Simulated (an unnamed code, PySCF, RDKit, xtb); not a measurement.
**Which structure has the formula [BSiNH5]+?**

Task: start from the formula [BSiNH5]+ (charge +1), draw up candidate structures, narrow them down in stages, and characterise the one that lies lowest at 298.15 K.

The funnel: GFN2-xTB relaxations, single points with a density functional, relaxations at PBE0-D3(BJ)/def2-SVP, harmonic vibrations, and a last energy at a higher level. All values are calculated.

7 further runs of the same task are left out: 7 set aside as unsound or not needed.

**1. Possible bonding patterns**

All bonding patterns within simple valence rules are listed by program: one Lewis structure each, at most two rings and one unusual centre or charged pair. O–O, O–halogen and N–halogen bonds and N–N–N chains are not drawn. That gives 23 candidates.

c006 B[NH2+][SiH] (triplet); c009 [BH3-][NH+]=[SiH+]; c034 [BH+][NH2+][SiH2-]; c131 B=[SiH][NH3+]; c227 [NH3+]B[SiH]; c270 [BH+][SiH2]N; c275 [NH3+]B[SiH] (triplet); c349 B=[NH+][SiH3]; c417 [BH2-]1[NH2+][SiH+]1; c500 B[NH+]=[SiH2]; c528 [B][SiH2][NH3+] (triplet); c549 [NH2+]=B[SiH3]; c566 NB[SiH2+]; c692 [B][NH2+][SiH3]; c703 [NH3+]B=[SiH2]; c726 B[NH2+][SiH]; c770 B[Si][NH3+]; c836 [B][SiH2][NH3+]; c842 [BH3-][Si+]=[NH2+]; c872 B1[NH2+][SiH2]1; c901 B[Si][NH3+] (triplet); c934 B[SiH]=[NH2+]; c960 [B][NH2+][SiH3] (triplet).

Candidates are built by distance geometry, with a force field where one applies, in up to four conformers (letters a to d). 4 starts with atoms placed at random are added, to find patterns that the rules miss.

**2. First filter: tight binding**

All 32 starts are relaxed the same way. One of them, c131a (enumerated, embedded by distance geometry), in full:

start.xyz reads:

```xyz
8
c131a
B     -1.120570    -0.358436    -1.202519
N      1.566133    -0.203475     0.051170
Si     0.626358    -0.841730    -1.372276
H     -2.199022    -0.343573    -1.590105
H      1.151729    -1.863196    -2.240142
H      1.180219    -0.744841     0.879119
H      1.440574     0.809111     0.128486
H      2.590404    -0.427052    -0.032465
```

Started as:

```sh
$ xtb start.xyz --gfn 2 --opt --chrg 1
```

The program printed, shortened:

```text
* xtb version 6.7.1
[...]
          :  # basis functions                  23          :
[...]
          :  # electrons                        16          :
[...]
          :  Hamiltonian                  GFN2-xTB          :
[...]
          :  net charge                          1          :
          :  unpaired electrons                  0          :
[...]
   *** convergence criteria satisfied after 15 iterations ***
[...]
   *** GEOMETRY OPTIMIZATION CONVERGED AFTER 15 ITERATIONS ***
[...]
   *** convergence criteria satisfied after 3 iterations ***
[...]
         ::                     SUMMARY                     ::
         :::::::::::::::::::::::::::::::::::::::::::::::::::::
         :: total energy              -7.919616427614 Eh    ::
         :: gradient norm              0.000419679046 Eh/a0 ::
         :: HOMO-LUMO gap              0.527365163814 eV    ::
         ::.................................................::
         :: SCC energy                -8.023335435827 Eh    ::
         :: -> isotropic ES            0.111131919778 Eh    ::
         :: -> anisotropic ES         -0.009845900108 Eh    ::
         :: -> anisotropic XC         -0.014253166634 Eh    ::
         :: -> dispersion             -0.002956530746 Eh    ::
         :: repulsion energy           0.103719008213 Eh    ::
         :: add. restraining           0.000000000000 Eh    ::
         :: total charge               1.000000000000 e     ::
         :::::::::::::::::::::::::::::::::::::::::::::::::::::
[...]
         8        1.9999           -0.4985476             -13.5662 (HOMO)
         9        0.0001           -0.4791673             -13.0388 (LUMO)
[...]
          | TOTAL ENERGY               -7.919616427614 Eh   |
          | GRADIENT NORM               0.000419679046 Eh/α |
          | HOMO-LUMO GAP               0.527365163814 eV   |
           -------------------------------------------------
[...]
```

**3. What the search left**

32 of the 32 relaxations converged; 12 ended on a minimum already found. 20 distinct structures remain:

```csv
label,start,SMILES after,spin,energy (kcal/mol),note
c640,random and drawn,B[NH+]=[SiH2],singlet,0.0,
c566a,drawn and random,NB[SiH2+],singlet,10.7,
c349a,drawn,B=[NH+][SiH3],singlet,13.5,
c842a,drawn,[BH3][Si][NH2] ‡,singlet,18.4,
c415,random and drawn,B[SiH]=[NH2+],singlet,21.1,
c934a,drawn,B[SiH]=[NH2+],singlet,21.4,
c726a,drawn,[BH2]1[NH2][SiH]1 ‡,singlet,25.3,bonds changed
c549a,drawn,[NH2+]=B[SiH3],singlet,43.6,
c227a,drawn,[NH3+]B[SiH],singlet,48.9,
c498,random,B.[NH+]#[SiH],singlet,53.2,fell apart
c770a,drawn,B[Si][NH3+],singlet,59.6,
c131a,drawn,B=[SiH][NH3+],singlet,75.1,
c275a,drawn,[NH3+]B[SiH],triplet,75.4,
c006b,drawn,[BH2]1[NH2][SiH]1 ‡,triplet,77.5,bonds changed
c901a,drawn,B[Si][NH3+],triplet,78.3,
c703a,drawn,[NH3+]B=[SiH2],singlet,78.7,
c692a,drawn,[B][NH2+][SiH3],singlet,87.4,
c836a,drawn,[B][SiH2][NH3+],singlet,124.0,
c960a,drawn,[B][NH2+][SiH3],triplet,136.7,
c528b,drawn,[B][SiH2][NH3+],triplet,139.5,
```

‡ marks the bonded skeleton alone, with all bonds drawn single: no Lewis structure was assigned that passes a check against the bond lengths.

GFN2-xTB has no spin polarisation, so it can't rank spin states and is rough for open shells.

**4. Screening with a density functional**

A choice of the minima (the low ones first, few conformers of a pattern, up to a cap) and the lowest that fell apart get a single point at r2SCAN-D4/def2-SVP on the tight-binding geometry, and one at HF/STO-3G for comparison. The lowest singlets are also tried as triplets at the same geometry (label ending in t). The first, c640:

input.yaml reads:

```yaml
crystal:
  periodic: [false, false, false]
  atoms:
    - {symbol: B, position_ang: [-0.151132, 1.043579, 1.644009]}
    - {symbol: "N", position_ang: [0.067526, 0.555842, 0.298064]}
    - {symbol: Si, position_ang: [1.318608, 0.882864, -0.787931]}
    - {symbol: H, position_ang: [2.376687, 1.787325, -0.376925]}
    - {symbol: H, position_ang: [-0.663535, -0.083308, -0.018441]}
    - {symbol: H, position_ang: [-1.094633, 0.678570, 2.217113]}
    - {symbol: H, position_ang: [1.233879, 0.217238, -2.076485]}
    - {symbol: H, position_ang: [0.624361, 1.781520, 2.099867]}
basis:
  gaussian: {orbitals: def2-SVP}
total_charge: 1
hamiltonian: {xc: {name: r2SCAN}, dispersion: d4}
scf: {lower_state_search: "off"}
output: {orbitals: {seedname: orbitals}}
```

Started as:

```sh
$ dft run input.yaml --threads 1 --pin off --max-ram 2610MiB --events-out events.jsonl --progress --plain --runs-dir runs
```

The program printed, shortened:

```text
Warning: RAYON_NUM_THREADS=1 ignored (pool sized by the plan → 1); use --threads N
Functional definition: r2SCAN
  name "r2SCAN"
[...]
812 factors; their error is unknown
[...]
mean field -10111.49516093 eV, -371.5905933467 hartree, gradient 8.4e-6 eV, S^2 0.000000; 0 other end points of the search recorded, 0 dependent functions left out
reference -10111.49517087 eV, -371.5905937120 hartree; 15, 15 occupied and 56, 56 virtual orbitals, 812 factors
Total energy: -10111.52000623 eV, -371.5915063945 hartree
Checks for a lower state left out: stability, starts, cluster_reference, orbital_swaps, neighbouring_geometries, increment
```

It took 0.82 s on 1 thread of Intel Xeon 6975P-C (Granite Rapids), shared host.

Relative energies in kcal/mol, each column from its lowest structure that stays in one piece:

| label | SMILES | spin | GFN2-xTB | HF/STO-3G | r2SCAN-D4/def2-SVP |
| --- | --- | --- | --- | --- | --- |
| c349a | B=[NH+][SiH3] | singlet | 13.5 | 5.6 | 0.0 |
| c640 | B[NH+]=[SiH2] | singlet | 0.0 | 0.0 | 0.1 |
| c566a | NB[SiH2+] | singlet | 10.7 | 12.6 | 9.7 |
| c415 | B[SiH]=[NH2+] | singlet | 21.1 | 24.8 | 18.8 |
| c934a | B[SiH]=[NH2+] | singlet | 21.4 | 26.9 | 19.9 |
| c726a | [BH2]1[NH2][SiH]1 ‡ | singlet | 25.3 | 34.2 | 31.8 |
| c842a | [BH3][Si][NH2] ‡ | singlet | 18.4 | 73.4 | 41.5 |
| c566at | NB[SiH2+] | triplet | – | – | 76.3 |
| c498 | B.[NH+]#[SiH] | singlet | 53.2 | 143.0 | 97.3 |
| c640t | B[NH+]=[SiH2] | triplet | – | – | 104.6 |
| c349at | B=[NH+][SiH3] | triplet | – | – | 119.8 |

‡ marks the bonded skeleton alone, with all bonds drawn single: no Lewis structure was assigned that passes a check against the bond lengths.

**5. A second chance for lost patterns**

Some ordinary bonding patterns rearranged or fell apart under GFN2-xTB. Their starts are relaxed at r2SCAN-D4/def2-SVP instead (label ending in r). The first, c872ar:

input.yaml reads:

```yaml
crystal:
  periodic: [false, false, false]
  atoms:
    - {symbol: B, position_ang: [-0.413695, -0.715103, -0.923598]}
    - {symbol: "N", position_ang: [1.036706, -1.277623, -0.795864]}
    - {symbol: Si, position_ang: [1.162006, 0.365215, -0.313336]}
    - {symbol: H, position_ang: [-1.599646, -0.834986, -1.073755]}
    - {symbol: H, position_ang: [1.401270, -1.497810, -1.736811]}
    - {symbol: H, position_ang: [1.100217, -2.007571, -0.034790]}
    - {symbol: H, position_ang: [1.473851, 1.397716, -1.376371]}
    - {symbol: H, position_ang: [1.024705, 0.677285, 1.122777]}
basis:
  gaussian:
    orbitals: def2-SVP
total_charge: 1
hamiltonian:
  xc: r2scan
  dispersion: d4
scf:
  lower_state_search: off
relax:
  f_tol: 0.01
output: {orbitals: {seedname: orbitals}}
```

Started as:

```sh
$ dft run input.yaml --threads 1 --pin off --max-ram 2610MiB --events-out events.jsonl --progress --plain --runs-dir runs
```

The program printed, shortened:

```text
Warning: RAYON_NUM_THREADS=1 ignored (pool sized by the plan → 1); use --threads N
[...]
[... 2 set-up lines as earlier in the session ...]
[...]
812 factors; their error is unknown
[...]
mean field -10109.38965730 eV, -371.5132175153 hartree, gradient 8.7e-6 eV, S^2 0.000000; 0 other end points of the search recorded, 0 dependent functions left out
[...]
reference -10109.38966697 eV, -371.5132178706 hartree; 15, 15 occupied and 56, 56 virtual orbitals, 812 factors
[...]
Atom 4 at     1.330211    -1.565285    -1.699854 Å, force    -0.000538     0.000318    -0.000363 eV/Å
Atom 5 at     1.061741    -2.013429    -0.126913 Å, force    -0.000335     0.000623     0.000319 eV/Å
Atom 6 at     1.688456     1.370350    -1.296395 Å, force    -0.000489     0.000397    -0.000352 eV/Å
Atom 7 at     1.267414     0.704738     1.136376 Å, force     0.000265     0.000303    -0.000490 eV/Å
Dipole moment:     0.108119    -0.381765    -0.089656 e Å
Checks for a lower state left out: stability, starts, cluster_reference, orbital_swaps, neighbouring_geometries, increment
```

Run time: 11 s. Hardware: 1 thread of Intel Xeon 6975P-C (Granite Rapids), shared host.

Energies at r2SCAN-D4/def2-SVP after that relaxation, from the lowest structure of the screen (which was not relaxed at this level):

```
 label           SMILES     spin  energy (kcal/mol)
c872ar  B1[NH2+][SiH2]1  singlet               17.6
```

**6. Refinement at PBE0-D3(BJ)/def2-SVP**

6 candidates are relaxed at PBE0-D3(BJ)/def2-SVP (chosen among the lowest in one piece). The first, c349a:

input.yaml reads:

```yaml
crystal:
  periodic: [false, false, false]
  atoms:
    - {symbol: B, position_ang: [-0.644331, -0.458295, -1.791374]}
    - {symbol: N, position_ang: [0.033866, -0.974869, -0.830428]}
    - {symbol: Si, position_ang: [1.612157, -0.238348, 0.010907]}
    - {symbol: H, position_ang: [-1.158313, 0.108149, -2.641404]}
    - {symbol: H, position_ang: [-0.156627, -1.849917, -0.361111]}
    - {symbol: H, position_ang: [2.513051, -1.366592, -0.204382]}
    - {symbol: H, position_ang: [1.865819, 0.971216, -0.758624]}
    - {symbol: H, position_ang: [1.080151, -0.071801, 1.359860]}
basis:
  gaussian:
    orbitals: def2-SVP
total_charge: 1
hamiltonian:
  xc: pbe0
  dispersion: d3bj
scf:
  lower_state_search: "off"
relax:
  f_tol: 0.003
```

Started as:

```sh
$ dft run input.yaml --threads 1 --pin off --max-ram 2610MiB --events-out events.jsonl --progress --plain --runs-dir runs
```

The program printed, shortened:

```text
Warning: RAYON_NUM_THREADS=1 ignored (pool sized by the plan → 1); use --threads N
[...]
Functional definition: PBE0
  name "PBE0"
[...]
765 factors; integrals over basis functions are off by at most 4.7e-4 eV
[...]
mean field -10107.47929088 eV, -371.4430128445 hartree, gradient 1.3e-6 eV, S^2 0.000000; 0 other end points of the search recorded, 0 dependent functions left out
[...]
Atom 4 at    -0.298114    -1.885424    -0.388819 Å, force     0.000238    -0.000326     0.000004 eV/Å
Atom 5 at     2.602237    -1.317734    -0.205391 Å, force    -0.000359    -0.000124    -0.000052 eV/Å
Atom 6 at     1.778501     0.963648    -0.781650 Å, force    -0.000324     0.000004    -0.000389 eV/Å
Atom 7 at     1.174076    -0.053704     1.412616 Å, force    -0.000608    -0.000417    -0.000278 eV/Å
Dipole moment:    -0.581788    -0.133748    -0.408894 e Å
Checks for a lower state left out: stability, starts, cluster_reference, orbital_swaps, neighbouring_geometries, increment
```

Run time: 9.3 s. Hardware: 1 thread of Intel Xeon 6975P-C (Granite Rapids), shared host.

Energy change by step (eV): 0.0000, -0.0875, -0.1130, -0.1200, -0.1210, -0.1230, -0.1232, -0.1232, -0.1232, -0.1232.

After the run. Bond lengths: B1–N2 1.306 Å, N2–Si3 1.879 Å, B1–H4 1.186 Å, N2–H5 1.027 Å, Si3–H6 1.479 Å, Si3–H7 1.481 Å, Si3–H8 1.479 Å. Angles: B1–N2–Si3 123.4°, B1–N2–H5 120.9°, Si3–N2–H5 115.7°, N2–B1–H4 177.0°, N2–Si3–H6 103.7°, N2–Si3–H7 102.2°, N2–Si3–H8 103.7°, H6–Si3–H7 114.7°, H6–Si3–H8 115.4°, H7–Si3–H8 114.7°.

**7. Ranking at PBE0-D3(BJ)/def2-SVP**

```
 label     spin  r2SCAN-D4/def2-SVP (kcal/mol)  PBE0-D3(BJ)/def2-SVP, relaxed (kcal/mol)   time                  note
  c640  singlet                            0.1                                       0.0  7.5 s                      
 c349a  singlet                            0.0                                       0.2  9.3 s                      
 c566a  singlet                            9.7                                       7.5   21 s                      
  c415  singlet                           18.8                                      17.8   16 s                      
 c934a  singlet                           19.9                                      17.8   34 s  same minimum as c415
c872ar  singlet                           17.6                                      18.6  3.9 s
```

c640: Bond lengths: B1–N2 1.461 Å, N2–Si3 1.668 Å, Si3–H4 1.473 Å, N2–H5 1.023 Å, B1–H6 1.197 Å, Si3–H7 1.476 Å, B1–H8 1.203 Å. Angles: B1–N2–Si3 122.5°, B1–N2–H5 117.6°, Si3–N2–H5 119.8°, N2–B1–H6 118.4°, N2–B1–H8 116.9°, N2–Si3–H4 117.2°, N2–Si3–H7 118.8°, H6–B1–H8 124.8°, H4–Si3–H7 124.1°.

c349a: Bond lengths: B1–N2 1.306 Å, N2–Si3 1.879 Å, B1–H4 1.186 Å, N2–H5 1.027 Å, Si3–H6 1.479 Å, Si3–H7 1.481 Å, Si3–H8 1.479 Å. Angles: B1–N2–Si3 123.4°, B1–N2–H5 120.9°, Si3–N2–H5 115.7°, N2–B1–H4 177.0°, N2–Si3–H6 103.7°, N2–Si3–H7 102.2°, N2–Si3–H8 103.7°, H6–Si3–H7 114.7°, H6–Si3–H8 115.4°, H7–Si3–H8 114.7°.

c566a: Bond lengths: B1–N2 1.363 Å, B1–Si3 1.981 Å, N2–H4 1.018 Å, N2–H5 1.015 Å, B1–H6 1.220 Å, Si3–H7 1.487 Å, Si3–H8 1.487 Å. Angles: N2–B1–Si3 133.7°, B1–N2–H4 121.2°, B1–N2–H5 125.8°, N2–B1–H6 123.3°, Si3–B1–H6 103.0°, B1–Si3–H7 122.7°, B1–Si3–H8 122.6°, H4–N2–H5 112.9°, H7–Si3–H8 112.5°.

c415: Bond lengths: B1–Si3 2.015 Å, N2–Si3 1.659 Å, Si3–H4 1.481 Å, N2–H5 1.020 Å, N2–H6 1.019 Å, B1–H7 1.202 Å, B1–H8 1.202 Å. Angles: B1–Si3–N2 122.0°, B1–Si3–H4 125.4°, N2–Si3–H4 112.5°, Si3–B1–H7 118.6°, Si3–B1–H8 118.6°, Si3–N2–H5 122.9°, Si3–N2–H6 125.0°, H7–B1–H8 122.8°, H5–N2–H6 112.2°.

**8. Harmonic analysis of the finalists**

The lowest few in one piece go on as finalists (c415, c872ar drop out). Harmonic vibrations at PBE0-D3(BJ)/def2-SVP test each finalist and give the zero-point energy and the thermal terms. The first, c640:

input.yaml reads:

```yaml
crystal:
  periodic: [false, false, false]
  atoms:
    - {symbol: B, position_ang: [-0.120657, 1.048927, 1.611394]}
    - {symbol: "N", position_ang: [0.001688, 0.495640, 0.264771]}
    - {symbol: Si, position_ang: [1.272492, 0.871265, -0.747488]}
    - {symbol: H, position_ang: [2.292263, 1.800529, -0.230658]}
    - {symbol: H, position_ang: [-0.729626, -0.145430, -0.052551]}
    - {symbol: H, position_ang: [-1.063746, 0.728047, 2.274482]}
    - {symbol: H, position_ang: [1.313005, 0.263452, -2.091683]}
    - {symbol: H, position_ang: [0.746342, 1.801199, 1.971004]}
basis:
  gaussian:
    orbitals: def2-SVP
phonons: {}
scf:
  lower_state_search: "off"
hamiltonian:
  xc: pbe0
  dispersion: d3bj
total_charge: 1
```

Started as:

```sh
$ dft run input.yaml --threads 1 --pin off --max-ram 2610MiB --events-out events.jsonl --progress --plain --runs-dir runs
```

The program printed, shortened:

```text
Warning: RAYON_NUM_THREADS=1 ignored (pool sized by the plan → 1); use --threads N
[... 2 set-up lines as earlier in the session ...]
[...]
769 factors; integrals over basis functions are off by at most 2.9e-4 eV
[...]
mean field -10107.60964645 eV, -371.4478033232 hartree, gradient 2.0e-6 eV, S^2 0.000000; 0 other end points of the search recorded, 0 dependent functions left out
[...]
Atom 6 at     1.313005     0.263452    -2.091683 Å, force    -0.000227     0.000014     0.000043 eV/Å
Atom 7 at     0.746342     1.801199     1.971004 Å, force    -0.000129     0.000032     0.000221 eV/Å
Dipole moment:     0.242245    -0.092576    -0.540780 e Å
Vibrations: 235.90 265.18 387.44 636.63 701.44 822.12 844.67 912.07 1010.37 1020.23 1111.21 1234.17 1323.13 2321.97 2384.44 2636.96 2777.37 3553.31 cm⁻¹, zero-point energy 1.498883 eV
Checks for a lower state left out: stability, starts, cluster_reference, orbital_swaps, neighbouring_geometries, increment
```

It took 40 s on 1 thread of Intel Xeon 6975P-C (Granite Rapids), shared host.

**9. Thermal terms of the finalists**

At 298.15 K and 1 atm, ideal gas, rigid rotor and harmonic oscillator:

```
label         SMILES     spin  point group  lowest mode (cm⁻¹)  zero-point (kcal/mol)  G − E (kcal/mol)
 c640  B[NH+]=[SiH2]  singlet           Cs                 236                   34.6              18.1
c349a  B=[NH+][SiH3]  singlet           Cs                 145                   32.9              16.0
c566a      NB[SiH2+]  singlet           Cs                 167                   34.9              17.9
```

**10. Last filter: a higher level**

Single points at CCSD(T)/def2-TZVP on the refined geometries decide the order.

c640, CCSD(T)/def2-TZVP:

input.yaml reads:

```yaml
crystal:
  periodic: [false, false, false]
  atoms:
    - symbol: B
      position_ang: [-0.120657, 1.048927, 1.611394]
    - symbol: "N"
      position_ang: [0.001688, 0.495640, 0.264771]
    - symbol: Si
      position_ang: [1.272492, 0.871265, -0.747488]
    - symbol: H
      position_ang: [2.292263, 1.800529, -0.230658]
    - symbol: H
      position_ang: [-0.729626, -0.145430, -0.052551]
    - symbol: H
      position_ang: [-1.063746, 0.728047, 2.274482]
    - symbol: H
      position_ang: [1.313005, 0.263452, -2.091683]
    - symbol: H
      position_ang: [0.746342, 1.801199, 1.971004]
basis:
  gaussian: {orbitals: def2-TZVP}
correlation: {method: ccsd_t, frozen_orbitals: {"N": 1, Si: 5, H: 0, B: 1}}
total_charge: 1
```

Started as:

```sh
$ dft run input.yaml --threads 1 --pin off --max-ram 2610MiB --events-out events.jsonl --progress --plain --runs-dir runs
```

The program printed, shortened:

```text
Warning: RAYON_NUM_THREADS=1 ignored (pool sized by the plan → 1); use --threads N
Functional definition: HF
  name "HF"
[...]
860 factors; integrals over basis functions are off by at most 9.4e-4 eV
[...]
mean field -10089.70973000 eV, -370.7899935267 hartree, gradient 8.4e-6 eV, S^2 0.000000; 0 other end points of the search recorded, 0 dependent functions left out
7 core orbitals not correlated: weight in the atoms' cores, before any rotation towards them, 1.000 or more for the frozen orbitals, at most 0.000 for the correlated occupied ones
reference -10089.70973000 eV, -370.7899935267 hartree; 8, 8 occupied and 114, 114 virtual orbitals, 860 factors
second order -10.69171893 eV of doubles, -0.00000000 eV of singles
cycle   1  -11.29908243 eV  change   -6.1e-1 eV  update   7.9e-2
[...]
cycle  10  -11.71405391 eV  change    1.3e-5 eV  update   1.0e-5
perturbative correction -0.42089313 eV, -0.0154675372 hartree
Total energy: -10101.84467704 eV, -371.2359446051 hartree
```

Wall time 6.9 s (1 thread of Intel Xeon 6975P-C (Granite Rapids), shared host); peak memory 0.73 GiB.

**11. c349a at CCSD(T)/def2-TZVP**

input.yaml reads:

```yaml
basis:
  gaussian: {orbitals: def2-TZVP}
crystal:
  periodic: [false, false, false]
  atoms:
    - symbol: B
      position_ang: [-0.595452, -0.435741, -1.784050]
    - symbol: "N"
      position_ang: [0.033704, -0.999685, -0.788256]
    - symbol: Si
      position_ang: [1.574830, -0.274565, 0.005844]
    - symbol: H
      position_ang: [-1.124008, 0.122748, -2.686849]
    - symbol: H
      position_ang: [-0.298114, -1.885424, -0.388819]
    - symbol: H
      position_ang: [2.602237, -1.317734, -0.205391]
    - symbol: H
      position_ang: [1.778501, 0.963648, -0.781650]
    - symbol: H
      position_ang: [1.174076, -0.053704, 1.412616]
total_charge: 1
correlation: {method: ccsd_t, frozen_orbitals: {"N": 1, Si: 5, H: 0, B: 1}}
```

Started as:

```sh
$ dft run input.yaml --threads 1 --pin off --max-ram 2610MiB --events-out events.jsonl --progress --plain --runs-dir runs
```

The program printed, shortened:

```text
Warning: RAYON_NUM_THREADS=1 ignored (pool sized by the plan → 1); use --threads N
[... 2 set-up lines as earlier in the session ...]
[...]
860 factors; integrals over basis functions are off by at most 1.0e-3 eV
[...]
mean field -10089.74771062 eV, -370.7913892887 hartree, gradient 1.9e-6 eV, S^2 0.000000; 0 other end points of the search recorded, 0 dependent functions left out
7 core orbitals not correlated: weight in the atoms' cores, before any rotation towards them, 1.000 or more for the frozen orbitals, at most 0.000 for the correlated occupied ones
reference -10089.74771062 eV, -370.7913892887 hartree; 8, 8 occupied and 114, 114 virtual orbitals, 860 factors
second order -10.60056287 eV of doubles, -0.00000000 eV of singles
cycle   1  -11.21433872 eV  change   -6.1e-1 eV  update   8.2e-2
[...]
cycle   9  -11.64567230 eV  change   -1.3e-5 eV  update   1.5e-5
perturbative correction -0.42480650 eV, -0.0156113511 hartree
Total energy: -10101.81818943 eV, -371.2349712032 hartree
```

It took 6.9 s on 1 thread of Intel Xeon 6975P-C (Granite Rapids), shared host; peak memory 0.73 GiB.

[end of part 1 of 2]
